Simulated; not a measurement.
Input file:

```yaml
crystal:
  periodic: [false, false, false]
  atoms:
    - {symbol: P, position_ang: [0.174843, 0.048293, 1.053820]}
    - {symbol: P, position_ang: [-0.127371, -0.074089, -1.098129]}
    - {symbol: H, position_ang: [-1.053950, 0.826515, 1.326036]}
    - {symbol: H, position_ang: [-0.465147, -1.264759, 1.365299]}
    - {symbol: H, position_ang: [0.060276, 1.230953, -1.329729]}
basis:
  gaussian: {orbitals: cc-pVDZ}
correlation: {method: sc_nevpt2, electrons: outside_noble_gas, active_space: {window: {electrons: 3, orbitals: 3}}}
scf: {lower_state_search: full}
magnetization: {spin_polarized: true, initial_magnetization: 1}
```

```sh
$ dft run in.yaml --threads 1 --pin off --events-out ev --progress --plain --max-ram 2393MiB
```

(1) How does this run end?

## Answers

(1) Refused. The input was made wrong on purpose (active space on unrestricted orbitals), so the run isn't a sound calculation of what was asked.
```
Error: invalid value for `correlation.active_space`: it starts from restricted Hartree–Fock orbitals; set hamiltonian.xc: hf without magnetization.spin_polarized
```

Cost: the calculation behind this (5 atoms in its input) lasted 0.08 s of wall time on one thread of Intel Xeon at 2.5 GHz. The host was shared, so the time is rough. The program was a development build.
